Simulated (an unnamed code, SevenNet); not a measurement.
**C axis length of BiOCl (P4/nmm, No. 129) at several levels of theory**

No measured value is used here.

| level (code) | value (Å) |
|---|---|
| SevenNet-0 (SevenNet) | [?] |
| LDA (unnamed code) | [?] |
| PBE (unnamed code) | 8.171 |
| PBEsol (unnamed code) | 7.371 |
| PBE-D3(BJ) (unnamed code) | 7.353 |
| PBE-D4 (unnamed code) | 7.355 |
| r²SCAN (unnamed code) | [?] |
| r²SCAN-D4 (unnamed code) | 7.431 |
| r²SCAN+rVV10 (unnamed code) | 7.376 |

**Question.** What belongs in the gaps?

**Answer.** 
- SevenNet-0 (SevenNet), value (Å): 8.313
- LDA (unnamed code), value (Å): 7.170
- r²SCAN (unnamed code), value (Å): 7.580

Density-functional levels without +SOC have no spin–orbit coupling. The unnamed code's density-functional and Hartree–Fock values are scalar-relativistic unless marked +SOC, with PAW data made under PBE.

Machine-learned potentials (SevenNet-0) are trained on DFT data, which may include these solids.
